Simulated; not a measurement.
Program: an electronic-structure code.

input.yaml

```yaml
crystal:
  periodic: [false, false, false]
  atoms:
    - { symbol: Si, position_ang: [-0.519536, 0.035604, -0.194858] }
    - { symbol: "N", position_ang: [0.209021, 1.103638, 0.951718] }
    - { symbol: "N", position_ang: [0.645952, -1.16463, -0.627915] }
    - { symbol: H, position_ang: [1.5423, -0.906365, -1.028931] }
    - { symbol: H, position_ang: [-1.002467, 0.960752, -1.271314] }
    - { symbol: H, position_ang: [-1.69892, -0.773433, 0.255418] }
    - { symbol: H, position_ang: [-0.10022, 2.066941, 1.026017] }
    - { symbol: H, position_ang: [0.578566, 0.758449, 1.832111] }
    - { symbol: H, position_ang: [0.345306, -2.081158, -0.942245] }
basis:
  gaussian: { orbitals: def2-SVP }
hamiltonian:
  xc: b3lyp
  dispersion: d4
neb:
  order_check: false
  images: 0
  f_tol: 0.03
  max_iterations: 8
  climbing: true
  final_atoms:
    - { symbol: Si, position_ang: [-0.89763211, -0.52832977, -0.52353131] }
    - { symbol: "N", position_ang: [0.95819199, 1.07969163, 1.08407957] }
    - { symbol: "N", position_ang: [0.08643987, -1.71471124, -0.98095318] }
    - { symbol: H, position_ang: [1.35870859, 0.21901399, 0.71929642] }
    - { symbol: H, position_ang: [-1.29766489, 0.72679425, -1.23062834] }
    - { symbol: H, position_ang: [-1.69028171, -0.72896002, 0.71010683] }
    - { symbol: H, position_ang: [0.66805108, 1.7060709, 0.33889291] }
    - { symbol: H, position_ang: [0.2022313, 0.8905948, 1.73531022] }
    - { symbol: H, position_ang: [0.61195789, -1.65036656, -1.85257212] }
  initial_path:
    images:
      - { positions_ang: [[-0.519536, 0.035604, -0.194858], [0.209021, 1.103638, 0.951718], [0.645952, -1.16463, -0.627915], [1.5423, -0.906365, -1.028931], [-1.002467, 0.960752, -1.271314], [-1.69892, -0.773433, 0.255418], [-0.10022, 2.066941, 1.026017], [0.578566, 0.758449, 1.832111], [0.345306, -2.081158, -0.942245]] }
      - { positions_ang: [[-0.85876825, -0.23685585, -0.43585508], [0.52405014, 0.78821241, 0.80402763], [0.55214814, -1.06249008, -0.69560358], [1.15022576, -0.20005779, 0.14499315], [-1.39820806, 0.79240589, -1.32981705], [-1.92220061, -0.69255968, 0.46181674], [0.75245541, 1.74197868, 0.57737639], [0.42506253, 0.68479619, 1.80063459], [0.77523693, -1.81563178, -1.32757179]] }
      - { positions_ang: [[-0.89763211, -0.52832977, -0.52353131], [0.95819199, 1.07969163, 1.08407957], [0.08643987, -1.71471124, -0.98095318], [1.35870859, 0.21901399, 0.71929642], [-1.29766489, 0.72679425, -1.23062834], [-1.69028171, -0.72896002, 0.71010683], [0.66805108, 1.7060709, 0.33889291], [0.2022313, 0.8905948, 1.73531022], [0.61195789, -1.65036656, -1.85257212]] }
```

Launched with:

```bash
$ dft run input.yaml --threads 2 --pin off --max-ram 3072MiB --backend cpu --events-out ev --progress --plain --runs-dir out
```

Q: What happens when this is run?

A: The input was rejected before any iteration.

```
Error: 2 input errors — fix all and re-run
  1. invalid value for `neb.images`: must be ≥ 1; got 0
  2. invalid value for `neb.initial_path`: its number of entries is 3 where neb.images is 0 — a listed band holds both endpoints and every movable image in path order, neb.images + 2 = 2 entries, and is never re-spaced: set neb.images to 1, or list 2 entries
```

Run time: the B3LYP-D4/def2-SVP path search behind this (9 atoms in its input) lasted 0.02 s of wall time on 2 threads of Intel Xeon 6975P-C (Granite Rapids). The host was shared, and the program was a development build.
